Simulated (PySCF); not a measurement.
All of these have the formula C5H6O. Method used: PySCF, TDDFT PBE0/def2-SVPD, vertical, gas phase, core orbitals frozen in the response. Geometries: GFN2-xTB; one conformer of each isolated species. Triplets are in the Tamm–Dancoff approximation.

Question: Rank by computed lowest singlet excitation energy, lowest first.
A. `Cc1ccco1`
B. `C1(C(=CC1)C)=O`
C. `O=CC1=CCC1`
D. `C#CCC(C)=O`

Answer: C (3.55 eV), B (3.90 eV), D (4.44 eV), A (6.06 eV).

| SMILES | S1 (eV) | T1 (eV) | first f ≥ 0.01 (nm) | HOMO (eV) | α (au) | S1 mainly |
| --- | --- | --- | --- | --- | --- | --- |
| O=CC1=CCC1 | 3.55 | 3.00 | 219 | -7.45 | 62.2 | H→L (98%) |
| CC1=CCC1=O | 3.90 | 3.42 | 219 | -7.27 | 59.9 | H→L (98%) |
| C#CCC(C)=O | 4.44 | 3.84 | 191 | -7.39 | 60.0 | H→L (92%) |
| Cc1ccco1 | 6.06 | 3.95 | 202 | -6.32 | 59.5 | H→L+1 (97%) |

H and L stand for HOMO and LUMO.

- `O=CC1=CCC1`: Löwdin shares by element: HOMO oxygen 60%, carbon 25% or more, hydrogen 9% or more; LUMO carbon 63% or more, oxygen 24%.
- `CC1=CCC1=O`: Löwdin shares by element: HOMO oxygen 54%, carbon 38% or more; LUMO carbon 66% or more, oxygen 20%.
- `C#CCC(C)=O`: Löwdin shares by element: HOMO oxygen 47%, carbon 31% or more (atoms not listed hold the other 22%); LUMO carbon 50% or more, oxygen 32% (atoms not listed hold the other 17%).
- `Cc1ccco1`: Löwdin shares by element: HOMO carbon 80% or more (atoms not listed hold the other 20%); LUMO carbon 55% or more, oxygen 17% (atoms not listed hold the other 28%).

Cost: 4 timed runs behind this (TDDFT PBE0/def2-SVPD; inputs of 12 atoms) took 17 to 39 s of wall time each, on one thread of Arm Neoverse V1 or Intel Xeon at 2.7 GHz (where recorded). Some hosts were shared with other jobs.
